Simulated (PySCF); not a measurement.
Consider allyl fluoride, `C=CCF` (C3H5F). Non-hydrogen atoms are numbered in `[CH2:1]=[CH:2][CH2:3][F:4]`.

These are calculated values, ωB97X-D3(BJ)/ma-def2-TZVP in PySCF (grid level 2) at geometries from PBE0-D3(BJ)/ma-def2-SVP. The prefix ma- adds one diffuse s and one diffuse p function on all atoms but H. Thermal corrections: PBE0-D3(BJ)/ma-def2-SVP frequencies, unscaled, ideal gas at 298.15 K and 1 bar, quasi-RRHO entropy.

(1) Rank these of its positions by gas-phase deprotonation enthalpy, most acidic first.
A. C3 (allylic carbon)
B. C1 (alkene carbon)

(2) For C3 (allylic carbon), what are ΔE (electronic) and ΔG(298 K) of the loss of the proton?

(3) Of those listed, which site of deprotonation is favoured in acetone (IEF-PCM), and by how much?

## Answers

(1) A (1626 kJ/mol), B (1705 kJ/mol).

(2) ΔE = 1662 and ΔG = 1592 kJ/mol, beside ΔH = 1626 kJ/mol. The product is `C=C[CH-]F`.

(3) C3 (allylic carbon), by 47 kJ/mol over C1 (alkene carbon); the gas phase favours the same one.

Note: one E/Z form of each vinyl-type anion was tried, and another may lie lower; C2 is not listed: the run failed or kept an imaginary mode, or the ion rearranged or equalled another.

The PySCF run behind this (9 atoms in its input) took 5.7 min of wall time on one thread of Arm Neoverse V2, with a peak memory of 0.61 GiB. The host was shared, so the time is rough.
